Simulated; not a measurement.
Geometry (Å), basis def2-TZVP:
```xyz
6

C      0.00873    -0.06345     0.30008
C      0.00985     0.09397     1.54475
C      0.00854     0.13156    -1.02829
H      0.00874    -0.65525     2.33791
H      0.93229     0.21398    -1.60576
H     -0.91312     0.22049    -1.60708
```

Output of a run of the program:

```
Functional definition: B3LYP
integrals: 0.02 GiB planned
672 factors; their error is unknown
mean field: 0.28 GiB planned
mean field evaluation 1: about -3155.0233 eV, gradient 3.8e1 eV
mean field evaluation 2: about -3152.7141 eV, gradient 4.6e1 eV
mean field evaluation 4: about -3158.6042 eV, gradient 4.6e0 eV
mean field evaluation 8: about -3158.6589 eV, gradient 3.5e-1 eV
mean field evaluation 16: about -3158.6591 eV, gradient 1.4e-5 eV
mean field -3158.65905318 eV, -116.0785791883 hartree, gradient 1.4e-5 eV, S^2 0.000000; 0 other end points of the search recorded, 0 dependent functions left out
the calculation of the forces begins
reference -3158.65926540 eV, -116.0785869874 hartree; 11, 11 occupied and 100, 100 virtual orbitals, 672 factors
relax step   1: F+E_penalty+E_count = -3158.79579710 eV  Δ(F+E_penalty+E_count) = +0.000e0 eV  max|allowed force component| = 1.567e0 eV/Å  Δτ_max = 0.0000 Å  (27 SCF iters, accepted)
these checks for a lower state are left out or cut short: starts, cluster_reference, orbital_swaps, neighbouring_geometries, increment
integrals: 0.02 GiB planned
672 factors; their error is unknown
mean field: 0.28 GiB planned
mean field -3158.69941038 eV, -116.0800622880 hartree, gradient 1.5e-5 eV, S^2 0.000000; 0 other end points of the search recorded, 0 dependent functions left out
the calculation of the forces begins
reference -3158.69962090 eV, -116.0800700246 hartree; 11, 11 occupied and 100, 100 virtual orbitals, 672 factors
relax step   2: F+E_penalty+E_count = -3158.83551044 eV  Δ(F+E_penalty+E_count) = -3.971e-2 eV  max|allowed force component| = 7.531e-1 eV/Å  Δτ_max = 0.0920 Å  (31 SCF iters, accepted)
these checks for a lower state are left out or cut short: starts, cluster_reference, orbital_swaps, neighbouring_geometries, increment
integrals: 0.02 GiB planned
672 factors; their error is unknown
mean field: 0.28 GiB planned
mean field -3158.72189481 eV, -116.0808885756 hartree, gradient 1.4e-5 eV, S^2 0.000000; 0 other end points of the search recorded, 0 dependent functions left out
the calculation of the forces begins
reference -3158.72210432 eV, -116.0808962751 hartree; 11, 11 occupied and 100, 100 virtual orbitals, 672 factors
relax step   3: F+E_penalty+E_count = -3158.85790611 eV  Δ(F+E_penalty+E_count) = -2.240e-2 eV  max|allowed force component| = 3.533e-1 eV/Å  Δτ_max = 0.0522 Å  (32 SCF iters, accepted)
these checks for a lower state are left out or cut short: starts, cluster_reference, orbital_swaps, neighbouring_geometries, increment
integrals: 0.02 GiB planned
672 factors; their error is unknown
mean field: 0.28 GiB planned
mean field evaluation 32: about -3158.5592 eV, gradient 5.3e-1 eV
mean field -3158.56073543 eV, -116.0749660778 hartree, gradient 1.2e-5 eV, S^2 0.000000; 0 other end points of the search recorded, 0 dependent functions left out
the calculation of the forces begins
reference -3158.56095034 eV, -116.0749739756 hartree; 11, 11 occupied and 100, 100 virtual orbitals, 672 factors
relax step   4: F+E_penalty+E_count = -3158.69652556 eV  Δ(F+E_penalty+E_count) = +1.614e-1 eV  max|allowed force component| = 9.945e-1 eV/Å  Δτ_max = 0.1617 Å  (37 SCF iters, rejected (line search))
these checks for a lower state are left out or cut short: starts, cluster_reference, orbital_swaps, neighbouring_geometries, increment
integrals: 0.02 GiB planned
672 factors; their error is unknown
mean field: 0.28 GiB planned
mean field -3158.74369995 eV, -116.0816898997 hartree, gradient 2.1e-5 eV, S^2 0.000000; 0 other end points of the search recorded, 0 dependent functions left out
the calculation of the forces begins
reference -3158.74390802 eV, -116.0816975463 hartree; 11, 11 occupied and 100, 100 virtual orbitals, 672 factors
relax step   5: F+E_penalty+E_count = -3158.88041919 eV  Δ(F+E_penalty+E_count) = -2.251e-2 eV  max|allowed force component| = 4.975e-1 eV/Å  Δτ_max = 0.0808 Å  (31 SCF iters, accepted)
these checks for a lower state are left out or cut short: starts, cluster_reference, orbital_swaps, neighbouring_geometries, increment
integrals: 0.02 GiB planned
672 factors; their error is unknown
mean field: 0.28 GiB planned
mean field -3158.73996817 eV, -116.0815527595 hartree, gradient 1.2e-5 eV, S^2 0.000000; 0 other end points of the search recorded, 0 dependent functions left out
the calculation of the forces begins
reference -3158.74017664 eV, -116.0815604206 hartree; 11, 11 occupied and 100, 100 virtual orbitals, 672 factors
relax step   6: F+E_penalty+E_count = -3158.87681512 eV  Δ(F+E_penalty+E_count) = +3.604e-3 eV  max|allowed force component| = 4.677e-1 eV/Å  Δτ_max = 0.0526 Å  (32 SCF iters, rejected (line search))
these checks for a lower state are left out or cut short: starts, cluster_reference, orbital_swaps, neighbouring_geometries, increment
integrals: 0.02 GiB planned
672 factors; their error is unknown
mean field: 0.28 GiB planned
mean field -3158.75057269 eV, -116.0819424682 hartree, gradient 1.1e-5 eV, S^2 0.000000; 0 other end points of the search recorded, 0 dependent functions left out
the calculation of the forces begins
reference -3158.75078090 eV, -116.0819501197 hartree; 11, 11 occupied and 100, 100 virtual orbitals, 672 factors
relax step   7: F+E_penalty+E_count = -3158.88727584 eV  Δ(F+E_penalty+E_count) = -6.857e-3 eV  max|allowed force component| = 9.924e-2 eV/Å  Δτ_max = 0.0263 Å  (32 SCF iters, accepted)
these checks for a lower state are left out or cut short: starts, cluster_reference, orbital_swaps, neighbouring_geometries, increment
integrals: 0.02 GiB planned
672 factors; their error is unknown
mean field: 0.28 GiB planned
mean field evaluation 64: about -3158.7515 eV, gradient 5.3e-3 eV
mean field -3158.75145473 eV, -116.0819748826 hartree, gradient 1.1e-5 eV, S^2 0.000000; 0 other end points of the search recorded, 0 dependent functions left out
the calculation of the forces begins
reference -3158.75166290 eV, -116.0819825326 hartree; 11, 11 occupied and 100, 100 virtual orbitals, 672 factors
relax step   8: F+E_penalty+E_count = -3158.88820087 eV  Δ(F+E_penalty+E_count) = -9.250e-4 eV  max|allowed force component| = 5.127e-2 eV/Å  Δτ_max = 0.0100 Å  (33 SCF iters, accepted)
these checks for a lower state are left out or cut short: starts, cluster_reference, orbital_swaps, neighbouring_geometries, increment
integrals: 0.02 GiB planned
672 factors; their error is unknown
mean field: 0.28 GiB planned
mean field -3158.75158519 eV, -116.0819796768 hartree, gradient 1.1e-5 eV, S^2 0.000000; 0 other end points of the search recorded, 0 dependent functions left out
the calculation of the forces begins
reference -3158.75179330 eV, -116.0819873250 hartree; 11, 11 occupied and 100, 100 virtual orbitals, 672 factors
relax step   9: F+E_penalty+E_count = -3158.88837541 eV  Δ(F+E_penalty+E_count) = -1.745e-4 eV  max|allowed force component| = 8.431e-3 eV/Å  Δτ_max = 0.0042 Å  (34 SCF iters, accepted)
these checks for a lower state are left out or cut short: starts, cluster_reference, orbital_swaps, neighbouring_geometries, increment
integrals: 0.02 GiB planned
672 factors; their error is unknown
mean field: 0.28 GiB planned
mean field -3158.75158987 eV, -116.0819798489 hartree, gradient 1.1e-5 eV, S^2 0.000000; 0 other end points of the search recorded, 0 dependent functions left out
the calculation of the forces begins
reference -3158.75179797 eV, -116.0819874966 hartree; 11, 11 occupied and 100, 100 virtual orbitals, 672 factors
relax step  10: F+E_penalty+E_count = -3158.88837987 eV  Δ(F+E_penalty+E_count) = -4.459e-6 eV  max|allowed force component| = 6.614e-3 eV/Å  Δτ_max = 0.0006 Å  (34 SCF iters, accepted)
these checks for a lower state are left out or cut short: starts, cluster_reference, orbital_swaps, neighbouring_geometries, increment
integrals: 0.02 GiB planned
672 factors; their error is unknown
mean field: 0.28 GiB planned
mean field -3158.75158646 eV, -116.0819797236 hartree, gradient 1.1e-5 eV, S^2 0.000000; 0 other end points of the search recorded, 0 dependent functions left out
the calculation of the forces begins
reference -3158.75179454 eV, -116.0819873706 hartree; 11, 11 occupied and 100, 100 virtual orbitals, 672 factors
relax step  11: F+E_penalty+E_count = -3158.88837695 eV  Δ(F+E_penalty+E_count) = +2.914e-6 eV  max|allowed force component| = 4.860e-3 eV/Å  Δτ_max = 0.0011 Å  (34 SCF iters, rejected (line search))
these checks for a lower state are left out or cut short: starts, cluster_reference, orbital_swaps, neighbouring_geometries, increment
integrals: 0.02 GiB planned
672 factors; their error is unknown
mean field: 0.28 GiB planned
mean field -3158.75159393 eV, -116.0819799982 hartree, gradient 1.1e-5 eV, S^2 0.000000; 0 other end points of the search recorded, 0 dependent functions left out
the calculation of the forces begins
reference -3158.75180202 eV, -116.0819876453 hartree; 11, 11 occupied and 100, 100 virtual orbitals, 672 factors
relax step  12: F+E_penalty+E_count = -3158.88838163 eV  Δ(F+E_penalty+E_count) = -1.762e-6 eV  max|allowed force component| = 1.718e-3 eV/Å  Δτ_max = 0.0005 Å  (34 SCF iters, accepted)
integrals: 0.02 GiB planned
672 factors; their error is unknown
mean field: 0.28 GiB planned
mean field evaluation 96: about -3158.7516 eV, gradient 1.6e-4 eV
mean field -3158.75159393 eV, -116.0819799982 hartree, gradient 1.1e-5 eV, S^2 0.000000; 1 other end points of the search recorded, 0 dependent functions left out
the calculation of the forces begins
reference -3158.75180202 eV, -116.0819876453 hartree; 11, 11 occupied and 100, 100 virtual orbitals, 672 factors
Total energy: -3158.88858972 eV, -116.0870145005 hartree
Atom 0 at     0.009392     0.073514     0.327356 Å, force     0.000535    -0.000492     0.001677 eV/Å
Atom 1 at     0.010251     0.152279     1.599829 Å, force    -0.000215     0.001020    -0.001718 eV/Å
Atom 2 at     0.009327     0.131636    -1.020641 Å, force    -0.000301     0.000134    -0.000788 eV/Å
Atom 3 at     0.007304    -0.746038     2.220058 Å, force    -0.000192    -0.000681     0.000119 eV/Å
Atom 4 at     0.932971     0.161569    -1.592600 Å, force     0.000103     0.000084     0.000051 eV/Å
Atom 5 at    -0.914211     0.168331    -1.592396 Å, force     0.000070    -0.000064     0.000660 eV/Å
Dipole moment:    -0.001068    -0.267666    -0.393100 e Å
```

Task: Write an input that produces this run.

Result: One answer among several that fit: 
Input:
```yaml
crystal:
  periodic: [false, false, false]
  atoms:
    - {symbol: C, position_ang: [0.00873254, -0.06345310, 0.30007680]}
    - {symbol: C, position_ang: [0.00984888, 0.09396507, 1.54475341]}
    - {symbol: C, position_ang: [0.00853896, 0.13155556, -1.02829459]}
    - {symbol: H, position_ang: [0.00874293, -0.65524970, 2.33791233]}
    - {symbol: H, position_ang: [0.93229210, 0.21397925, -1.60575915]}
    - {symbol: H, position_ang: [-0.91312076, 0.22049343, -1.60708376]}
basis:
  gaussian:
    orbitals: def2-TZVP
hamiltonian:
  xc: b3lyp
  dispersion: d3bj
total_charge: -1
relax: {f_tol: 0.002, max_steps: 150}
```
